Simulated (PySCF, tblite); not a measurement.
# C4H8: protonation, NMR shifts

Aim: compute the protonation, NMR shifts of C4H8 (`C/C=C/C`).

Programs: tblite 0.8.0 and PySCF 2.14.0, with routines of our own; each step states its level. All values are computed. Atoms count from 0.

## Step 1: The system as given

12 atoms, charge 0, multiplicity 1; geometry from: start built from the parent or by distance geometry.

## Step 2: Geometry optimisation with GFN2-xTB

What the job is given:

```
{"job": {"kind": "relax", "xc": "GFN2-xTB", "basis": "xTB"}, "charge": 0, "multiplicity": 1}
C      1.938200     0.139900    -0.063400
C      0.450000     0.271800    -0.428500
C     -0.443800    -0.276300     0.405100
C     -1.933900    -0.154100     0.062200
H      2.156100    -0.926200    -0.100900
H      2.141000     0.610000     0.905000
H      2.475300     0.714200    -0.859400
H      0.217000     0.796600    -1.315400
H     -0.142400    -0.799700     1.320700
H     -2.400900     0.303700     0.974800
H     -2.332100    -1.162000    -0.169800
H     -2.122100     0.480800    -0.782500
```

The run is started by

```console
$ OMP_NUM_THREADS=1 python redox_run.py task.json out
```

One launch serves the whole session: the jobs run in the order shown.

What it wrote:

```text
step      E/eV     max force
  0    -342.85910    2.767
  1    -343.01853    1.161
  2    -343.06448    0.845
  3    -343.10454    0.457
  4    -343.11821    0.266
  5    -343.12631    0.264
  6    -343.13704    0.209
  7    -343.13955    0.121
  8    -343.14062    0.121
  9    -343.14156    0.107
 10    -343.14273    0.115
 11    -343.14348    0.081
 12    -343.14384    0.048
 13    -343.14403    0.039
 14    -343.14423    0.042
 15    -343.14438    0.030
 16    -343.14447    0.026
 17    -343.14454    0.022
 18    -343.14461    0.026
 19    -343.14465    0.018
 20    -343.14468    0.012
 21    -343.14469    0.012
 22    -343.14472    0.021
 23    -343.14475    0.026
 24    -343.14479    0.023
 25    -343.14483    0.017
 26    -343.14487    0.020
 27    -343.14494    0.033
 28    -343.14502    0.043
 29    -343.14512    0.036
 30    -343.14520    0.023
 31    -343.14528    0.024
 32    -343.14537    0.038
 33    -343.14549    0.048
 34    -343.14559    0.035
 35    -343.14564    0.016
 36    -343.14567    0.013
 37    -343.14569    0.017
 38    -343.14570    0.016
 39    -343.14572    0.013
 40    -343.14573    0.013
 41    -343.14575    0.019
 42    -343.14579    0.026
 43    -343.14584    0.026
 44    -343.14589    0.018
 45    -343.14593    0.017
 46    -343.14598    0.021
 47    -343.14603    0.026
 48    -343.14607    0.019
 49    -343.14609    0.012
 50    -343.14610    0.011
 51    -343.14611    0.013
 52    -343.14613    0.016
 53    -343.14615    0.015
 54    -343.14618    0.020
 55    -343.14623    0.026
 56    -343.14633    0.041
 57    -343.14655    0.075
 58    -343.14694    0.118
 59    -343.14791    0.157
 60    -343.15070    0.243
 61    -343.15112    0.283
 62    -343.14616    0.632
 63    -343.15809    0.190
 64    -343.16047    0.244
 65    -343.16686    0.123
 66    -343.16402    0.557
 67    -343.17176    0.136
 68    -343.17372    0.134
 69    -343.17440    0.473
 70    -343.18046    0.146
 71    -343.18316    0.138
 72    -343.18809    0.365
 73    -343.19161    0.065
 74    -343.19312    0.084
 75    -343.19398    0.180
 76    -343.19520    0.103
 77    -343.19596    0.082
 78    -343.19770    0.118
 79    -343.19838    0.075
 80    -343.19896    0.054
 81    -343.19979    0.071
 82    -343.20011    0.056
 83    -343.20039    0.049
 84    -343.20055    0.024
 85    -343.20062    0.015
 86    -343.20065    0.011
 87    -343.20067    0.012
 88    -343.20069    0.012
 89    -343.20070    0.010
```

Relaxation path: (not every step is listed)

| step | energy from step 0 (eV) | largest force (eV/Å) |
| --- | --- | --- |
| 0 | 0.0000 | 2.7669 |
| 1 | -0.1594 | 1.1613 |
| 2 | -0.2054 | 0.8445 |
| 3 | -0.2454 | 0.4565 |
| 4 | -0.2591 | 0.2657 |
| 5 | -0.2672 | 0.2638 |
| 6 | -0.2779 | 0.2092 |
| 7 | -0.2804 | 0.1211 |
| 8 | -0.2815 | 0.1210 |
| 15 | -0.2853 | 0.0297 |
| 22 | -0.2856 | 0.0206 |
| 29 | -0.2860 | 0.0357 |
| 36 | -0.2866 | 0.0130 |
| 43 | -0.2867 | 0.0263 |
| 50 | -0.2870 | 0.0108 |
| 57 | -0.2874 | 0.0750 |
| 64 | -0.3014 | 0.2443 |
| 71 | -0.3241 | 0.1383 |
| 78 | -0.3386 | 0.1181 |
| 84 | -0.3415 | 0.0244 |
| 85 | -0.3415 | 0.0151 |
| 86 | -0.3415 | 0.0112 |
| 87 | -0.3416 | 0.0118 |
| 88 | -0.3416 | 0.0123 |
| 89 | -0.3416 | 0.0097 |

Distances of close pairs at the start and the end, largest changes first:

| bond | before (Å) | after (Å) | change (Å) |
| --- | --- | --- | --- |
| C0–C1 | 1.538 | 1.493 | -0.045 |
| C2–C3 | 1.534 | 1.493 | -0.041 |
| C3–H9 | 1.123 | 1.090 | -0.033 |
| C0–H6 | 1.119 | 1.090 | -0.029 |
| C1–H7 | 1.057 | 1.083 | +0.026 |
| C3–H10 | 1.108 | 1.090 | -0.018 |
| C1–C2 | 1.339 | 1.322 | -0.018 |
| C3–H11 | 1.073 | 1.087 | +0.014 |

The next job starts from the end point, and lists it.

## Step 3: Vibrational analysis with GFN2-xTB

What the job is given:

```
{"job": {"kind": "ir", "xc": "GFN2-xTB", "basis": "xTB"}, "charge": 0, "multiplicity": 1}
C      1.940358     0.129182    -0.103842
C      0.483609     0.152779    -0.429454
C     -0.483392    -0.149229     0.419719
C     -1.940370    -0.130336     0.095201
H      2.462483    -0.567157    -0.760112
H      2.104540    -0.171367     0.927974
H      2.378270     1.115622    -0.256116
H      0.239256     0.441804    -1.444097
H     -0.237264    -0.436029     1.434591
H     -2.465620     0.560393     0.754876
H     -2.372883    -1.119593     0.245105
H     -2.106591     0.172561    -0.935899
```

What it wrote:

```text
mode    cm-1     km/mol
  1     143.4      1.12
  2     182.1      0.00
  3     244.2      2.14
  4     279.3      1.07
  5     500.1      0.00
  6     708.3      0.00
  7     920.4      0.00
  8     987.8     16.69
  9    1006.5     21.79
 10    1015.8      0.00
 11    1060.7      0.81
 12    1124.4     23.17
 13    1150.0      0.00
 14    1281.9     17.35
 15    1297.4      0.01
 16    1402.4      0.00
 17    1405.9      5.11
 18    1480.5      6.77
 19    1481.0      0.78
 20    1486.9      0.00
 21    1491.8      8.06
 22    1750.6      0.00
 23    2992.9      1.79
 24    2994.4     67.53
 25    3009.2     70.26
 26    3009.4      2.90
 27    3035.7      9.61
 28    3038.9      1.18
 29    3047.1      0.07
 30    3058.7    173.88
ZPE 278.658  H(298)-E 295.954  G(298)-E 207.759 kJ/mol  S 295.81 J/(mol K)
```

Which atoms move in the most intense modes:

| cm⁻¹ | km/mol | atoms |
| --- | --- | --- |
| 988 | 16.7 | H11 16 %, H5 16 %, H8 13 %, H7 13 % |
| 1006 | 21.8 | H7 36 %, H8 36 % |
| 1124 | 23.2 | C1 23 %, C2 23 %, C0 17 %, C3 17 % |
| 1282 | 17.4 | H7 32 %, H8 29 % |
| 2994 | 67.5 | H4 32 %, H6 28 %, H10 16 %, H9 15 % |
| 3009 | 70.3 | H9 33 %, H10 33 %, H6 15 %, H4 14 % |
| 3036 | 9.6 | H11 70 %, H8 12 % |
| 3059 | 173.9 | H7 40 %, H8 37 % |

## Step 4: Geometry optimisation at PBE0-D3(BJ)/def2-SVP

Settings changed since step 3:

```diff
@@ -1,2 +1,2 @@
-{"job": {"kind": "ir", "xc": "GFN2-xTB", "basis": "xTB"}, "charge": 0, "multiplicity": 1}
+{"job": {"xc": "PBE0", "basis": "def2-SVP", "d3": "d3bj", "grid": 1, "kind": "geom"}, "charge": 0, "multiplicity": 1}
 C      1.940358     0.129182    -0.103842
```

What it wrote:

```text
step   0  E = -156.91667782  max force = 0.017478
step   1  E = -156.91818025  max force = 0.002557
step   2  E = -156.91820386  max force = 0.000092
step   3  E = -156.91820357  max force = 0.000051
optimisation converged
```

It took 8.8 s on 1 thread of Arm Neoverse V2, shared host.

The steps of the relaxation:

| step | energy from step 0 (eV) | largest force component (eV/Å) |
| --- | --- | --- |
| 0 | 0.0000 | 0.8988 |
| 1 | -0.0409 | 0.1315 |
| 2 | -0.0415 | 0.0047 |
| 3 | -0.0415 | 0.0026 |

Distances of close pairs at the start and the end, largest changes first:

| bond | before (Å) | after (Å) | change (Å) |
| --- | --- | --- | --- |
| C1–H7 | 1.083 | 1.099 | +0.016 |
| C2–H8 | 1.083 | 1.099 | +0.016 |
| C1–C2 | 1.322 | 1.336 | +0.015 |
| C0–H6 | 1.090 | 1.103 | +0.013 |
| C3–H10 | 1.090 | 1.103 | +0.013 |
| C0–H4 | 1.090 | 1.103 | +0.013 |
| C3–H9 | 1.090 | 1.103 | +0.013 |
| C0–H5 | 1.087 | 1.100 | +0.013 |

The final coordinates are the input of the step that follows.

| at the end point | value |
| --- | --- |
| point group (found at 0.08 Å tolerance) | C2h |
| rotational constants (GHz, main isotopes) | 34.647, 3.726, 3.511 |
| dipole moment (D) | 0.00 |

## Step 5: Harmonic vibrations (C4H8): PBE0-D3(BJ)/def2-SVP

What the job is given:

```
{"job": {"xc": "PBE0", "basis": "def2-SVP", "d3": "d3bj", "grid": 2, "kind": "hessian"}, "charge": 0, "multiplicity": 1}
C      1.950645     0.119281    -0.108162
C      0.493204     0.150458    -0.429369
C     -0.493184    -0.150376     0.420699
C     -1.950603    -0.119513     0.099435
H      2.491992    -0.581199    -0.766449
H      2.129802    -0.186193     0.933573
H      2.415621     1.108541    -0.257566
H      0.225132     0.446185    -1.453155
H     -0.225090    -0.446159     1.444452
H     -2.492482     0.579419     0.758907
H     -2.414902    -1.109358     0.247086
H     -2.129903     0.187588    -0.941795
```

What it wrote:

```text
coarse grid: 9304 points
cycle   1  E = -156.8640889706  dE =  1.489e-01  |g| = 3.208e-01  |ddm| = 3.266e+00
cycle   2  E = -156.8646213787  dE = -5.324e-04  |g| = 3.278e-01  |ddm| = 7.291e-01
cycle   3  E = -156.8947869670  dE = -3.017e-02  |g| = 1.157e-02  |ddm| = 3.695e-01
cycle   4  E = -156.8948195167  dE = -3.255e-05  |g| = 3.660e-03  |ddm| = 1.714e-02
cycle   5  E = -156.8948224653  dE = -2.949e-06  |g| = 1.470e-03  |ddm| = 5.901e-03
final grid: 87808 points
cycle   6  E = -156.9182280505  dE = -1.723e-05  |g| = 6.372e-03  |ddm| = 2.082e-02
cycle   7  E = -156.9182269721  dE =  1.078e-06  |g| = 6.699e-03  |ddm| = 1.413e-02
cycle   8  E = -156.9182396805  dE = -1.271e-05  |g| = 1.084e-04  |ddm| = 7.399e-03
cycle   9  E = -156.9182396829  dE = -2.414e-09  |g| = 5.253e-05  |ddm| = 2.133e-04
cycle  10  E = -156.9182396836  dE = -6.388e-10  |g| = 1.682e-05  |ddm| = 6.330e-05
cycle  11  E = -156.9182396836  dE = -6.293e-11  |g| = 5.615e-06  |ddm| = 1.749e-05
converged SCF energy = -156.9182396836

mode    cm-1
  1     178.1
  2     231.1
  3     248.4
  4     281.0
  5     504.1
  6     758.7
  7     882.7
  8     975.4
  9    1000.7
 10    1050.5
 11    1059.0
 12    1110.1
 13    1167.9
 14    1307.9
 15    1314.3
 16    1393.5
 17    1395.3
 18    1448.5
 19    1449.0
 20    1455.4
 21    1464.8
 22    1784.0
 23    3040.4
 24    3040.6
 25    3115.1
 26    3115.6
 27    3141.1
 28    3142.3
 29    3156.0
 30    3158.4
ZPE 283.334  H(298)-E 300.219  G(298)-E 213.069 kJ/mol  S 292.30 J/(mol K)
```

It took 1.9 min on 1 thread of Arm Neoverse V2, shared host; peak memory 1.4 GiB.

Zero-point energy 283.33 kJ/mol (xTB gave 278.66).

## Step 6: Single point (C₄H₈): wB97X-D3(BJ)/def2-TZVP

Geometry: PBE0-D3(BJ)/def2-SVP.

Settings changed since step 5:

```diff
@@ -1,2 +1,2 @@
-{"job": {"xc": "PBE0", "basis": "def2-SVP", "d3": "d3bj", "grid": 2, "kind": "hessian"}, "charge": 0, "multiplicity": 1}
+{"job": {"kind": "sp", "xc": "wB97X", "basis": "def2-TZVP", "d3": "d3bj", "grid": 2}, "charge": 0, "multiplicity": 1}
 C      1.950645     0.119281    -0.108162
```

What it wrote:

```text
coarse grid: 9304 points
cycle   1  E = -157.3694264827  dE =  3.404e-01  |g| = 2.068e-01  |ddm| = 2.309e+00
cycle   2  E = -157.3807663112  dE = -1.134e-02  |g| = 9.362e-02  |ddm| = 2.559e-01
cycle   3  E = -157.3829297256  dE = -2.163e-03  |g| = 2.758e-02  |ddm| = 1.008e-01
cycle   4  E = -157.3831665706  dE = -2.368e-04  |g| = 3.030e-03  |ddm| = 3.454e-02
cycle   5  E = -157.3831705280  dE = -3.957e-06  |g| = 1.180e-03  |ddm| = 7.776e-03
final grid: 87808 points
cycle   6  E = -157.3696459639  dE = -3.436e-05  |g| = 2.225e-03  |ddm| = 3.467e-02
cycle   7  E = -157.3696468227  dE = -8.587e-07  |g| = 1.242e-03  |ddm| = 4.437e-03
cycle   8  E = -157.3696471897  dE = -3.671e-07  |g| = 1.737e-04  |ddm| = 9.322e-04
cycle   9  E = -157.3696472000  dE = -1.023e-08  |g| = 2.561e-05  |ddm| = 4.389e-04
cycle  10  E = -157.3696472002  dE = -2.314e-10  |g| = 1.186e-05  |ddm| = 5.858e-05
converged SCF energy = -157.3696472002
```

It took 7.8 s on 1 thread of Arm Neoverse V2, shared host; peak memory 0.61 GiB.

Orbitals, density, ELF and potential are computed afterwards from the orbital file.

Frontier orbitals at wB97X/def2-TZVP, with the share of their density that lies nearest to each atom:

| orbital | energy (eV) | lies on |
| --- | --- | --- |
| HOMO | -9.26 | C1, C2 about 35 % each |
| LUMO | 2.87 | C1, C2 about 29 % each; H7, H8 about 10 % each |

ELF in a plane through or near 8 of the atoms.

Ten even steps from ' ' (0.00) to '@' (1.00):
```
                                                        
                                                        
                                                        
                      ==****--                          
                    --@@@@@@%%..    **%%##==            
                    ==@@@@@@@@::  --@@@@@@@@--          
              ..    --@@@@@@@@..  **@@@@@@@@==          
          ..----::::--##@@@@##    **@@@@@@%%::          
          ::++**==++%%------++::::++%%%%##==..          
          ::**++--..@@++==**%%++**%%--**====::          
          ::====##::%%**==%%**..++@@..::++**--          
          ..==##%%##++::::++::++--%%++==**++::          
          ::%%@@@@@@**    **@@@@##==::::----..          
          ==@@@@@@@@**  ..@@@@@@@@--                    
          --@@@@@@@@--  ::@@@@@@@@==                    
            ==##%%**    ..%%@@@@@@--                    
                          --++**==                      
                                                        
                                                        
                                                        
```
The map spans 10.2 Å across and 8.2 Å up, centred on the molecule. Atoms in the plane (x, y in Å): C0 (-2.0, 0.0), C1 (-0.5, 0.4), C2 (0.5, -0.4), C3 (2.0, 0.0), H5 (-2.0, -1.1), H7 (-0.4, 1.5), H8 (0.4, -1.5), H11 (2.0, 1.1).

log10 of the density (e/Å³) in the same plane.

Ten even steps from '0' (-4.0) to '9' (1.7):
```
0000000000000000000000000000
0000000000000000000000000000
0000000000112211111100000000
0000000011233332222221100000
0000011122344443333333210000
0001122333456654445544321000
0012234444567765456665421000
0012345555667765567765432100
0113356666779766667766432100
0113456788778777779976543110
0113456799777779778976543110
0012346677666679776666533110
0012345677655677665555432100
0001245666545677654444322100
0001234455444566543332211000
0000123333333444432211100000
0000011222222333321100000000
0000000011111122110000000000
0000000000000000000000000000
0000000000000000000000000000
```
The map spans 10.2 Å across and 8.2 Å up, centred on the molecule. Atoms in the plane (x, y in Å): C0 (-2.0, 0.0), C1 (-0.5, 0.4), C2 (0.5, -0.4), C3 (2.0, 0.0), H5 (-2.0, -1.1), H7 (-0.4, 1.5), H8 (0.4, -1.5), H11 (2.0, 1.1).

On the surface of density 0.002 e/bohr³ the electrostatic potential runs from -0.75 V near C1 to 0.63 V near H7.

## Step 7: Geometry optimisation with GFN2-xTB

This step treats C4H9+, `C[CH+]CC`.

What the job is given:

```
{"job": {"kind": "relax", "xc": "GFN2-xTB", "basis": "xTB"}, "charge": 1, "multiplicity": 1}
C      1.966900     0.113200    -0.113400
C      0.482500     0.159100    -0.452400
C     -0.475700    -0.158000     0.423900
C     -1.953100    -0.104900     0.078800
H      2.488800    -0.585000    -0.755100
H      2.118800    -0.187900     0.924800
H      2.416000     1.114400    -0.268600
H      0.236600     0.455200    -1.448100
H     -0.216100    -0.453000     1.443200
H     -2.501800     0.576700     0.764200
H     -2.421800    -1.113300     0.240200
H     -2.138400     0.180900    -0.941900
H      0.536000    -0.880100    -0.644600
```

What it wrote:

```text
step      E/eV     max force
  0    -343.53961    4.666
  1    -343.83797    2.126
  2    -343.95038    1.279
  3    -344.08530    1.052
  4    -344.14181    0.792
  5    -344.18118    0.481
  6    -344.20458    0.441
  7    -344.22526    0.497
  8    -344.24493    0.437
  9    -344.26040    0.316
 10    -344.27263    0.365
 11    -344.28320    0.290
 12    -344.29201    0.265
 13    -344.29844    0.222
 14    -344.30322    0.225
 15    -344.30772    0.256
 16    -344.31320    0.226
 17    -344.31945    0.234
 18    -344.32485    0.230
 19    -344.32854    0.154
 20    -344.33119    0.137
 21    -344.33325    0.118
 22    -344.33473    0.108
 23    -344.33580    0.094
 24    -344.33676    0.073
 25    -344.33786    0.083
 26    -344.33921    0.108
 27    -344.34075    0.104
 28    -344.34238    0.094
 29    -344.34394    0.094
 30    -344.34528    0.099
 31    -344.34651    0.109
 32    -344.34785    0.095
 33    -344.34948    0.127
 34    -344.35128    0.134
 35    -344.35283    0.095
 36    -344.35382    0.070
 37    -344.35447    0.068
 38    -344.35516    0.069
 39    -344.35606    0.077
 40    -344.35713    0.096
 41    -344.35836    0.107
 42    -344.35982    0.106
 43    -344.36145    0.116
 44    -344.36293    0.095
 45    -344.36375    0.125
 46    -344.36495    0.100
 47    -344.36603    0.090
 48    -344.36790    0.092
 49    -344.36930    0.080
 50    -344.37013    0.063
 51    -344.37060    0.062
 52    -344.37102    0.052
 53    -344.37151    0.050
 54    -344.37192    0.036
 55    -344.37211    0.031
 56    -344.37222    0.032
 57    -344.37233    0.030
 58    -344.37246    0.024
 59    -344.37253    0.016
 60    -344.37255    0.012
 61    -344.37257    0.012
 62    -344.37258    0.014
 63    -344.37261    0.013
 64    -344.37264    0.014
 65    -344.37268    0.016
 66    -344.37273    0.017
 67    -344.37278    0.017
 68    -344.37283    0.018
 69    -344.37288    0.018
 70    -344.37293    0.018
 71    -344.37298    0.018
 72    -344.37305    0.019
 73    -344.37312    0.018
 74    -344.37316    0.015
 75    -344.37319    0.013
 76    -344.37322    0.014
 77    -344.37325    0.010
 78    -344.37327    0.007
```

Hardware: 1 thread of Arm Neoverse V2, shared host.

Along the way: (not every step is listed)

| step | energy from step 0 (eV) | largest force (eV/Å) |
| --- | --- | --- |
| 0 | 0.0000 | 4.6663 |
| 1 | -0.2984 | 2.1264 |
| 2 | -0.4108 | 1.2790 |
| 3 | -0.5457 | 1.0520 |
| 4 | -0.6022 | 0.7916 |
| 5 | -0.6416 | 0.4811 |
| 6 | -0.6650 | 0.4405 |
| 7 | -0.6857 | 0.4966 |
| 8 | -0.7053 | 0.4365 |
| 14 | -0.7636 | 0.2246 |
| 20 | -0.7916 | 0.1370 |
| 26 | -0.7996 | 0.1084 |
| 32 | -0.8082 | 0.0950 |
| 38 | -0.8156 | 0.0689 |
| 44 | -0.8233 | 0.0952 |
| 50 | -0.8305 | 0.0632 |
| 56 | -0.8326 | 0.0318 |
| 62 | -0.8330 | 0.0136 |
| 68 | -0.8332 | 0.0180 |
| 73 | -0.8335 | 0.0182 |
| 74 | -0.8336 | 0.0150 |
| 75 | -0.8336 | 0.0128 |
| 76 | -0.8336 | 0.0136 |
| 77 | -0.8336 | 0.0100 |
| 78 | -0.8337 | 0.0071 |

Distances of close pairs at the start and the end, largest changes first:

| bond | before (Å) | after (Å) | change (Å) |
| --- | --- | --- | --- |
| C1–C2 | 1.337 | 1.427 | +0.091 |
| C2–C3 | 1.518 | 1.431 | -0.088 |
| C1–H12 | 1.058 | 1.113 | +0.055 |
| C1–H7 | 1.068 | 1.097 | +0.030 |
| C3–H10 | 1.124 | 1.096 | -0.027 |
| C0–H6 | 1.108 | 1.088 | -0.020 |
| C3–H11 | 1.076 | 1.088 | +0.012 |
| C3–H9 | 1.111 | 1.102 | -0.010 |

The next job starts from the end point, and lists it.

## Step 8: Harmonic vibrations with GFN2-xTB

What the job is given:

```
{"job": {"kind": "ir", "xc": "GFN2-xTB", "basis": "xTB"}, "charge": 1, "multiplicity": 1}
C      1.939364     0.129405    -0.070760
C      0.533361    -0.165108    -0.570989
C     -0.521942    -0.211644     0.388847
C     -1.914628    -0.071822     0.093394
H      2.669482    -0.090010    -0.843581
H      2.186523    -0.454360     0.811730
H      2.026088     1.184021     0.181847
H      0.269346     0.403363    -1.471313
H     -0.246921    -0.371069     1.430308
H     -2.273294     0.828864     0.616754
H     -2.506878    -0.856519     0.578830
H     -2.148326     0.011615    -0.965809
H      0.526492    -1.219548    -0.928301
```

What it wrote:

```text
mode    cm-1     km/mol
  1     106.3      8.20
  2     160.3      7.23
  3     205.5     32.64
  4     270.0      3.20
  5     434.3     26.25
  6     544.4     40.28
  7     745.3     25.09
  8     822.5     20.72
  9     907.1      8.06
 10     958.4     61.84
 11     989.5     34.46
 12    1081.7     46.82
 13    1089.8     18.07
 14    1193.7    158.96
 15    1205.2     78.76
 16    1231.9      1.97
 17    1252.2    208.94
 18    1272.2    133.99
 19    1332.9     37.06
 20    1382.2     51.06
 21    1411.2     23.64
 22    1457.5     13.48
 23    1467.8     26.64
 24    1479.6    111.13
 25    2737.1     53.95
 26    2869.4     62.87
 27    2933.2     18.01
 28    2950.4     60.30
 29    3000.4      4.91
 30    3048.5      2.23
 31    3053.3      2.22
 32    3064.2      3.26
 33    3079.8      0.04
ZPE 297.498  H(298)-E 316.081  G(298)-E 223.428 kJ/mol  S 310.76 J/(mol K)
```

Hardware: 1 thread of Arm Neoverse V2, shared host.

The strongest bands and the atoms that carry them (share of the mass-weighted mode):

| cm⁻¹ | km/mol | atoms |
| --- | --- | --- |
| 958 | 61.8 | C2 29 %, H8 23 %, H12 16 % |
| 1194 | 159.0 | H7 34 %, C2 20 %, C1 16 %, H8 10 % |
| 1205 | 78.8 | C2 27 %, C3 24 %, H11 21 %, H8 17 % |
| 1252 | 208.9 | H7 46 %, H12 22 % |
| 1272 | 134.0 | H10 34 %, H9 27 %, H7 15 % |
| 1480 | 111.1 | C2 29 %, C3 14 %, H11 12 %, C1 11 % |
| 2869 | 62.9 | H9 81 %, H10 11 % |
| 2950 | 60.3 | H10 81 %, H9 12 % |

[end of part 1 of 3]
